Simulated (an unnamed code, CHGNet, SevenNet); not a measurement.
**How the equilibrium volume per atom of 1T (CdI2-type) ZrTe₂ moves with the method**

No measured value is used here.

| level (code) | value (Å³/atom) |
|---|---|
| CHGNet 0.3.0 | 37.53 |
| CHGNet-r²SCAN | 31.82 |
| SevenNet-l3i5 | 31.66 |
| LDA (unnamed code) | 27.65 |
| PBE (unnamed code) | 32.12 |
| PBEsol (unnamed code) | 28.53 |
| r²SCAN (unnamed code) | 32.52 |

CHGNet 0.3.0, CHGNet-r²SCAN: the cell has another shape than the first-principles one, perhaps another minimum in the same group. CHGNet 0.3.0, CHGNet-r²SCAN, SevenNet-l3i5, LDA, PBE, PBEsol, r²SCAN: the relaxation could not lower the start's symmetry, so the cell can be a saddle point above a distorted one. LDA: LDA has no dispersion term either, though it tends to give short spacings of layers, chains or molecules. PBE, PBEsol, r²SCAN: the cell comes from a level without a dispersion term, which matters for the spacing of layers, chains or molecules. Cutoffs differ between the levels. The unnamed code's density-functional and Hartree–Fock values are scalar-relativistic unless marked +SOC, with PAW data made under PBE.

Machine-learned potentials (CHGNet 0.3.0, CHGNet-r²SCAN, SevenNet-l3i5) are trained on DFT data: a solid inside that data is no test of them.

The unnamed code is a program for electronic structure.
